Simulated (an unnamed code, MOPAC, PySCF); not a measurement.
Molecule: C2H4N, charge 0, multiplicity 2. SMILES: [CH]1CN1
Geometry from a B3LYP-D3(BJ)/def2-TZVP (unnamed code) optimisation:
```xyz
7

C     -0.0457    -0.3973     0.7584
N     -0.0607     0.8215     0.0893
C     -0.0971    -0.4379    -0.7019
H      0.8098     1.3463     0.0624
H     -1.0327    -0.6156    -1.2183
H      0.7108    -0.7482     1.4482
H      0.7934    -0.7221    -1.2562
```
Charge 0, spin multiplicity 2.

Wanted: enthalpy of formation at 298 K, in kcal/mol. Set-up: LANL2DZ all-electron up to Ne; no spin-orbit coupling; 6-31G* and kin with 6d, 5d where marked; non-relativistic; 6-311+G** with 5d; valence correlation only; no dispersion term unless named; UHF or UKS for open shells. Basis-set limits of correlation are two-point, X^-3; Hartree-Fock from the larger set. The bracket is a focal-point correction in the basis named. Ab initio and DFT rows: single points at B3LYP-D3(BJ) geometries (unnamed code), with unscaled harmonic terms from B3LYP/6-31G* at its own minima, enthalpies of formation by atomisation with measured atoms. Semi-empirical rows: MOPAC heats of formation at their own minima for 298 K.

Coupled cluster (unnamed code) is a level with limits of its own, used here on species with T1 under 0.025 (0.045 for open shells) and stable references: RI-MP2/CBS(cc-pVTZ,cc-pVQZ)+[CCSD(T)-MP2]/cc-pVTZ.

Value to compare with, RI-MP2/CBS(cc-pVTZ,cc-pVQZ)+[CCSD(T)-MP2]/cc-pVTZ (unnamed code): 85.3 kcal/mol.

```
level               program  enthalpy of formation at 298 K (kcal/mol)  difference
------------------  -------  -----------------------------------------  ----------
PM6                   MOPAC                                       62.9       -22.4
MNDO                  MOPAC                                       62.0       -23.3
HF/STO-3G           unnamed                                      212.5       127.2
PBE/STO-3G          unnamed                                      -21.9      -107.2
PBE/LANL2DZ         unnamed                                       93.2         7.9
B3LYP/3-21G         unnamed                                      114.9        29.6
M06-2X/6-311+G**      PySCF                                       86.0         0.7
MP2/6-31G*          unnamed                                      139.6        54.3
B3PW91/6-31G* (5d)    PySCF                                       79.9        -5.4
B3LYP/def2-TZVPD    unnamed                                       81.8        -3.5
M06-2X/def2-TZVPD     PySCF                                       80.8        -4.5
```

Among the 9 habitual levels, HF/STO-3G lies farthest from RI-MP2/CBS(cc-pVTZ,cc-pVQZ)+[CCSD(T)-MP2]/cc-pVTZ (unnamed code) (127.2 kcal/mol) and M06-2X/6-311+G** nearest (0.7); 5 of 9 lie above it, and their mean absolute difference is 42.0 kcal/mol, the median 23.3. One case shows no general order.

The levels are drawn from those run, B3LYP/6-31G* more often than the rest, none by its result; runs whose electronic state is in doubt are left out.
